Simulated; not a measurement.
Basis-set extrapolation for C3H8OS, SMILES `COCSC` (PBE0-D4/def2-TZVP geometry, frozen core, the Gaussian-basis code of the program). Multiplicity 1, RHF reference.

```csv
,def2-TZVPP,def2-QZVPP
HF,-590.722242,-590.742853
MP2 correlation,-0.942645,-1.011214
CCSD(T) correlation,-1.034259,not run
```

Energies in hartree. Use E(X) = E(∞) + A·exp(−7.88·√X) for Hartree–Fock and E(X) = E(∞) + B·X^(−2.97) for correlation, with X = 3 and 4, and add CCSD(T) minus MP2 of the smaller set to the MP2 limit.

**Question.** What is the CCSD(T) energy at the basis-set limit?

**Answer.** HF limit: -590.742853 + (-0.020611) × 0.13774 = -590.74569. MP2 limit: -1.011214 + (-0.068569) × 0.74074 = -1.06201. Higher-order term: -1.034259 − (-0.942645) = -0.09161. Total: -591.89931 hartree, 374.9 kJ/mol below CCSD(T)/def2-TZVPP.

Wall times of runs on this molecule (13 atoms): PBE0-D4/def2-TZVPP single point, 3.5 s; CCSD(T)/def2-TZVPP single point, 4.4 min. They ran on 4 threads of Arm Neoverse V1. The hosts were shared, and the program was a development build.
